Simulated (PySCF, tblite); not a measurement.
# C₃H₅F: bond homolysis, part 4 of 4

tblite 0.8.0 and PySCF 2.14.0. Atoms count from 0. The steps go on from the part before.

## (29) Single point (C3H5F): M06-2X/MINI

Geometry: PBE0-D3(BJ)/def2-SVP.

Job settings and geometry (Å):

```
{"job": {"kind": "sp", "xc": "M06-2X", "basis": "MINI", "grid": 3}, "charge": 0, "multiplicity": 1}
C      1.302656     0.338271     0.324627
C      0.325110    -0.069521    -0.481969
C     -1.097641    -0.220917    -0.061260
F     -1.279240     0.100315     1.255610
H      1.095045     0.589538     1.367650
H      2.331180     0.432043    -0.030929
H      0.529940    -0.322415    -1.529172
H     -1.748957     0.427513    -0.677201
H     -1.433482    -1.262906    -0.220898
```

The log of the run:

```text
coarse grid: 33200 points
cycle   1  E = -215.3336985438  dE =  6.342e-01  |g| = 3.722e-01  |ddm| = 4.250e+00
cycle   2  E = -215.3626903850  dE = -2.899e-02  |g| = 2.987e-01  |ddm| = 1.057e+00
cycle   3  E = -215.3891462624  dE = -2.646e-02  |g| = 5.514e-02  |ddm| = 4.710e-01
cycle   4  E = -215.3900342052  dE = -8.879e-04  |g| = 1.979e-02  |ddm| = 1.030e-01
cycle   5  E = -215.3901698613  dE = -1.357e-04  |g| = 2.064e-03  |ddm| = 3.537e-02
cycle   6  E = -215.3901715791  dE = -1.718e-06  |g| = 2.148e-04  |ddm| = 4.360e-03
final grid: 105656 points
cycle   7  E = -215.3901797722  dE = -6.470e-06  |g| = 1.058e-03  |ddm| = 1.063e-02
cycle   8  E = -215.3901801994  dE = -4.272e-07  |g| = 3.872e-04  |ddm| = 3.196e-03
cycle   9  E = -215.3901802602  dE = -6.080e-08  |g| = 4.632e-05  |ddm| = 8.531e-04
cycle  10  E = -215.3901802610  dE = -7.666e-10  |g| = 2.384e-05  |ddm| = 1.101e-04
converged SCF energy = -215.3901802610
```

Run time: 1.2 s. Hardware: 1 thread of Arm Neoverse V1, shared host.

The run ended normally, but its values are not to be used for the molecule: the basis MINI is minimal.

## (30) Single point (C3H4F radical, C=[C]CF): M06-2X/MINI

Geometry: PBE0-D3(BJ)/def2-SVP.

Job settings and geometry (Å):

```
{"job": {"kind": "sp", "xc": "M06-2X", "basis": "MINI", "grid": 3}, "charge": 0, "multiplicity": 2}
C      1.364061     0.380740     0.244008
C      0.249262     0.013794    -0.340629
C     -1.155812    -0.237724    -0.004162
F     -1.383159    -0.067829     1.344829
H      1.380687     0.602643     1.321974
H      2.309097     0.479039    -0.301318
H     -1.814019     0.452216    -0.562112
H     -1.438640    -1.268998    -0.281508
```

The log of the run:

```text
coarse grid: 30728 points
cycle   1  E = -214.6581401558  dE =  6.453e-01  |g| = 2.751e-01  |ddm| = 2.969e+00
cycle   2  E = -214.6934441522  dE = -3.530e-02  |g| = 2.224e-01  |ddm| = 8.001e-01
cycle   3  E = -214.7240498522  dE = -3.061e-02  |g| = 4.384e-02  |ddm| = 3.508e-01
cycle   4  E = -214.7255738742  dE = -1.524e-03  |g| = 2.033e-02  |ddm| = 9.306e-02
cycle   5  E = -214.7261238142  dE = -5.499e-04  |g| = 4.292e-03  |ddm| = 5.132e-02
cycle   6  E = -214.7261947865  dE = -7.097e-05  |g| = 1.877e-03  |ddm| = 2.141e-02
cycle   7  E = -214.7262109853  dE = -1.620e-05  |g| = 6.841e-04  |ddm| = 1.211e-02
cycle   8  E = -214.7262133159  dE = -2.331e-06  |g| = 2.083e-04  |ddm| = 4.888e-03
final grid: 95848 points
cycle   9  E = -214.7267780996  dE = -9.504e-06  |g| = 9.780e-04  |ddm| = 7.636e-03
cycle  10  E = -214.7267798434  dE = -1.744e-06  |g| = 7.067e-04  |ddm| = 3.245e-03
cycle  11  E = -214.7267804796  dE = -6.362e-07  |g| = 4.100e-04  |ddm| = 1.488e-03
cycle  12  E = -214.7267810630  dE = -5.834e-07  |g| = 1.834e-04  |ddm| = 1.987e-03
cycle  13  E = -214.7267812275  dE = -1.645e-07  |g| = 3.198e-05  |ddm| = 1.494e-03
cycle  14  E = -214.7267812317  dE = -4.164e-09  |g| = 1.186e-05  |ddm| = 2.450e-04
converged SCF energy = -214.7267812317
```

It took 2.5 s on 1 thread of Arm Neoverse V1, shared host.

A normal end doesn't make this result sound: the basis MINI is minimal.

## (31) Single point (H radical): M06-2X/MINI

Geometry: atom.

Job settings and geometry (Å):

```
{"job": {"kind": "sp", "xc": "M06-2X", "basis": "MINI", "grid": 3}, "charge": 0, "multiplicity": 2}
H      0.000000     0.000000     0.000000
```

The log of the run:

```text
coarse grid: 2472 points
cycle   1  E = -0.4946219626  dE = -8.846e-02  |g| = 0.000e+00  |ddm| = 7.071e-01
cycle   2  E = -0.4946219626  dE =  0.000e+00  |g| = 0.000e+00  |ddm| = 0.000e+00
final grid: 9808 points
cycle   3  E = -0.4946213180  dE =  0.000e+00  |g| = 0.000e+00  |ddm| = 0.000e+00
converged SCF energy = -0.4946213180
```

Run time: 0.06 s. Hardware: 1 thread of Arm Neoverse V1, shared host.

It converged, yet the result is unsound: the basis MINI is minimal.

## (32) Single point (C3H4F radical, C=C[CH]F): M06-2X/MINI

Geometry: PBE0-D3(BJ)/def2-SVP.

Job settings and geometry (Å):

```
{"job": {"kind": "sp", "xc": "M06-2X", "basis": "MINI", "grid": 3}, "charge": 0, "multiplicity": 2}
C      1.350192     0.424716     0.320465
C      0.336739    -0.173522    -0.408273
C     -0.928264    -0.450724     0.066701
F     -1.270788    -0.144655     1.312796
H      1.193635     0.721957     1.359378
H      2.327700     0.610649    -0.126394
H      0.517124    -0.464697    -1.447915
H     -1.729672    -0.923982    -0.504657
```

The log of the run:

```text
coarse grid: 30728 points
cycle   1  E = -214.7112931794  dE =  6.917e-01  |g| = 2.625e-01  |ddm| = 2.993e+00
cycle   2  E = -214.7324814522  dE = -2.119e-02  |g| = 2.378e-01  |ddm| = 7.667e-01
cycle   3  E = -214.7682296743  dE = -3.575e-02  |g| = 2.167e-02  |ddm| = 3.524e-01
cycle   4  E = -214.7688446822  dE = -6.150e-04  |g| = 1.451e-02  |ddm| = 6.835e-02
cycle   5  E = -214.7690721551  dE = -2.275e-04  |g| = 3.587e-03  |ddm| = 3.028e-02
cycle   6  E = -214.7691118352  dE = -3.968e-05  |g| = 1.160e-03  |ddm| = 1.880e-02
cycle   7  E = -214.7691135455  dE = -1.710e-06  |g| = 4.017e-04  |ddm| = 3.674e-03
final grid: 95848 points
cycle   8  E = -214.7701281931  dE = -1.103e-05  |g| = 1.040e-03  |ddm| = 7.849e-03
cycle   9  E = -214.7701301229  dE = -1.930e-06  |g| = 5.857e-04  |ddm| = 3.073e-03
cycle  10  E = -214.7701306192  dE = -4.963e-07  |g| = 3.248e-04  |ddm| = 1.531e-03
cycle  11  E = -214.7701308924  dE = -2.733e-07  |g| = 9.883e-05  |ddm| = 1.421e-03
cycle  12  E = -214.7701309160  dE = -2.352e-08  |g| = 3.243e-05  |ddm| = 4.392e-04
cycle  13  E = -214.7701309199  dE = -3.892e-09  |g| = 2.202e-05  |ddm| = 1.585e-04
converged SCF energy = -214.7701309199
```

It took 2.4 s on 1 thread of Arm Neoverse V1, shared host.

The run ended normally, but its values are not to be used for the molecule: the basis MINI is minimal.

## (33) Bond homolysis: M06-2X/MINI

This step combines the energies above: geometries from PBE0-D3(BJ)/def2-SVP, zero-point and thermal terms from PBE0-D3(BJ)/def2-SVP.

Job settings and geometry (Å):

```
{"job": {"kind": "bd", "cap": 8, "geom": {"xc": "PBE0", "basis": "def2-SVP", "d3": "d3bj", "grid": 1}, "hess": 1, "level": {"xc": "M06-2X", "basis": "MINI", "grid": 3}}, "charge": 0, "multiplicity": 1}
C      1.302656     0.338271     0.324627
C      0.325110    -0.069521    -0.481969
C     -1.097641    -0.220917    -0.061260
F     -1.279240     0.100315     1.255610
H      1.095045     0.589538     1.367650
H      2.331180     0.432043    -0.030929
H      0.529940    -0.322415    -1.529172
H     -1.748957     0.427513    -0.677201
H     -1.433482    -1.262906    -0.220898
```

Output (the driver's rows laid out field by field):

```text
homolysis bond by bond, M06-2X/MINI // PBE0-D3(BJ)/def2-SVP

row 1
  atoms                   1 6
  elements                C H
  length                  1.0966
  fragments               formula C3H4F, charge 0, multiplicity 2, smiles C=[C]CF, kept yes, pieces 1, point_group C1; formula H, charge 0, multiplicity 2, smiles [H], kept yes, pieces 1
  electronic              443.13
  zero_kelvin             406.21
  enthalpy                413.12
  free_energy             375.76

row 2
  atoms                   2 7
  elements                C H
  length                  1.1064
  fragments               formula C3H4F, charge 0, multiplicity 2, smiles C=C[CH]F, kept yes, pieces 1, point_group Cs; formula H, charge 0, multiplicity 2, smiles [H], kept yes, pieces 1
  electronic              329.31
  zero_kelvin             293.18
  enthalpy                299.12
  free_energy             264.33
```

Wall time 6.2 s (1 thread of Arm Neoverse V1, shared host).

**Diagnosis.** The input is at fault (the basis is minimal or nearly so), so its values are no properties of the molecule.

## (34) Results

What follows sums up all 4 parts.

```
                                    quantity                               value
   strongest single infrared mode (GFN2-xTB)                 993 cm⁻¹, 46 km/mol
                zero-point energy (GFN2-xTB)                       44.2 kcal/mol
                                 point group                                  Cs
        rotational constants (main isotopes)               17.41, 6.05, 4.62 GHz
bond enthalpy (ΔH), C1–H6 (M06-2X/def2-TZVP)                        451.4 kJ/mol
bond enthalpy (ΔH), C2–H7 (M06-2X/def2-TZVP)                        350.2 kJ/mol
bond enthalpy (ΔH), C1–C2 (M06-2X/def2-TZVP)                        425.2 kJ/mol
bond enthalpy (ΔH), C2–F3 (M06-2X/def2-TZVP)                        414.2 kJ/mol
bond enthalpy (ΔH), C0–H4 (M06-2X/def2-TZVP)                        464.8 kJ/mol
                                        runs  0 failed, 5 ended on unsound input
```

What this shows: All 21 modes are real, so the xTB geometry is a minimum. The strongest single mode, at 993 cm⁻¹, has its largest shares on H5, F3, C2 and H4 (the list is cut at 4 atoms). Unscaled tight-binding wavenumbers are off by several per cent, some by more. Its intensities can rank the bands wrongly. Over 3 steps the energy fell by 0.033 eV; of the close pairs, C0–H5 changed most, 1.076 to 1.092 Å (PBE0/def2-SVP). At M06-2X/def2-TZVP the bond enthalpy (ΔH) runs from 350.2 kJ/mol (C2–H7) to 464.8 kJ/mol (C0–H4).
